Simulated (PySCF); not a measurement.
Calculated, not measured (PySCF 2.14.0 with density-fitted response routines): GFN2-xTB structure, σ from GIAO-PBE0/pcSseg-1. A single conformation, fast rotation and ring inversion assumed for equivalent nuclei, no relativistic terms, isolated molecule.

Scale: TMS for $^{1}$H (31.72 ppm) and $^{13}$C (186.93 ppm) (reference shieldings calculated alike). Acid and N–H amide carbonyl carbons lie up to 10 ppm further downfield in solution (hydrogen bonding). Shifts are as computed. Against solution values, carbons near 30 ppm lie about +3 ppm off and those near 130 ppm about +5 ppm. Of 1211 compounds with measured shifts, 218 miss one by over three times the rms of a fit or turn the order of signals round; such compounds aren't used in these exercises. OH and NH positions are gas-phase values without hydrogen bonding to other molecules.

Problem. Order these molecules by the shift of their most shielded carbon-bound hydrogen, lowest δ first.
A. CC(F)(F)C1=C(F)C(=O)OC1=O
B. COC1=C(F)[C@@H]1F
C. O=C(O)CC(=O)O

Solution. A (2.12 ppm, hydrogen on a methyl carbon), C (3.45 ppm, hydrogen on an sp3 CH2 α to a carbonyl), B (4.04 ppm, hydrogen on a methyl carbon bonded to O).

Problem. How many $^{13}$C and $^{1}$H signals does each give (equivalence by symmetry and fast rotation, but not about amide C–N or C=N bonds)? `O=C(O)CC(=O)O`, `COC1=C(F)[C@@H]1F`, `CC1=CCC=C(C(=O)O)C1`, `CC(F)(F)C1=C(F)C(=O)OC1=O`

Solution. O=C(O)CC(=O)O: 2 C, 2 H; COC1=C(F)[C@@H]1F: 4 C, 2 H; CC1=CCC=C(C(=O)O)C1: 8 C, 6 H; CC(F)(F)C1=C(F)C(=O)OC1=O: 6 C, 1 H.

Time and hardware: 4 timed runs behind this (PBE0/pcSseg-1 NMR shielding; inputs of 11 to 20 atoms) took 10 to 82 s of wall time each, on one thread of Arm Neoverse N1 (where recorded). Some hosts were shared, so the times are rough.
